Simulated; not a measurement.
**CsBi: from a trial structure to a relaxed crystal**

The calculation used DFT PBE, scalar-relativistic, plane waves, PAW.

CsBi was placed on the CrB structure type (Cmcm, No. 63), with Cs in place of Cr, Bi in place of B, at a guessed volume.

The final relaxation ran on this input, with the default PAW datasets:

```yaml
crystal:
  lattice:
    - [3.0762635596, -6.9485717831, 0.0]
    - [3.0762635596, 6.9485717831, 0.0]
    - [0.0, 0.0, 5.034492726]
  atoms:
    - { symbol: Cs, position: [0.8643494236, 0.1356505764, 0.25] }
    - { symbol: Cs, position: [0.1356505764, 0.8643494236, 0.75] }
    - { symbol: Bi, position: [0.5633193681, 0.4366806319, 0.25] }
    - { symbol: Bi, position: [0.4366806319, 0.5633193681, 0.75] }
basis:
  ecutwfc: 420
kpoints:
  mp_grid: { grid: [8, 8, 10] }
hamiltonian:
  xc: pbe
scf:
  occupations: { method: gaussian, width: 0.1 }
output:
  forces: true
  stress: true
  eigenvalues: true
relax:
  adjacent_minimum: "off"
  f_tol: 0.01
  max_steps: 80
  cell: { stress_tol: 0.05 }
```

Launched as:

```bash
dft run input.yaml --threads 1 --pin off --max-ram 2560MiB --backend cpu --events-out ev --progress --plain --runs-dir out
```

Time: 3.4 min on 1 thread of Arm Neoverse V2, on a shared host, peak memory 0.88 GiB.

End of the output:

```
SCF converged after 5 iterations
Free energy (F): -36136.211356 eV
Harris-Foulkes:  -36136.211356 eV  (|F-HF|=7.28e-12)
Internal energy: -36136.199887 eV  (E = F + TS)
E sigma→0 (E₀):  -36136.205622 eV
Entropy (-TS):   -0.011469 eV (-2.867 meV/atom)
Fermi energy:    5.671236 eV
--- Per-component energies (eV) ---
  E_band       = -430.826567
  E_kinetic    = 890.165366
  E_local      = -4801.619977  (includes V_loc(G=0)·N_el)
  E_nonlocal   = 1177.491805
  E_hartree    = 1728.733558
  E_xc         = -649.750697
  E_vxc        = -539.750192  (∫ρ·V_xc dr)
  E_paw        = -31460.697932  (= ΣΔE_a)
  E_vpaw       = -614.580051  (= ΣTr[D̂ρ^β])
  E_aug_tail   = -0.000880  (compensation charges beyond the density's cutoff)
  E_ewald      = -3020.521130
  E_smearing   = -0.011469  (= −TS)
  E_closure    = 0.000000  (closes the sum)
  Σ components = -36136.211356   (vs F -36136.211356, Δ=0.00e0)
--- Forces (eV/Å), atoms counted from 1 ---
  atom   1  Cs     0.00000000    -0.00299505     0.00000000
  atom   2  Cs     0.00000000     0.00299505     0.00000000
  atom   3  Bi     0.00000000     0.00723574     0.00000000
  atom   4  Bi     0.00000000    -0.00723574     0.00000000
  max |Σ_I F_I| component: 1.39e-17 eV/Å
--- Stress (GPa, compression-positive) ---
       -0.009111       0.000000       0.000000
        0.000000       0.007234       0.000000
        0.000000       0.000000       0.005508
  P = ⅓ Tr σ = 0.0012 GPa (0.012 kbar)
--- Relaxed structure (4 steps of the walk, 4 accepted, 1 SCFs on fresh bases) ---
  F+E_penalty+E_count = -36136.21135605 eV   max|allowed force component| = 7.236e-3 eV/Å   (the final SCF, on the basis selected at the relaxed cell)
  cell:  # Å, volume = 215.1533 Å³
    - [3.058938, -6.982922, 0.000000]
    - [3.058938, 6.982922, 0.000000]
    - [0.000000, 0.000000, 5.036282]
  atoms:
    - { symbol: Cs, position: [0.863288, 0.136712, 0.25] }
    - { symbol: Cs, position: [0.136712, 0.863288, 0.75] }
    - { symbol: Bi, position: [0.563668, 0.436332, 0.25] }
    - { symbol: Bi, position: [0.436332, 0.563668, 0.75] }
```

Absolute energies hang on the potentials; compare differences alone.

The result has space group Cmcm (No. 63). Cs is coordinated by 7 Bi at 4.09–4.18 Å, 2 Cs at 4.57 Å and 6 Cs at 5.04–5.07 Å; Bi is coordinated by 2 Bi at 3.08 Å.

Against the elements it lies at -0.39 eV/atom. Energies over the elements count from the elements' standard structures at the same level, with no empirical corrections.

For metals, differences of a few meV/atom aren't resolved. Spin–orbit coupling is left out.

Symmetry constrained the relaxation, so the result can be a saddle point.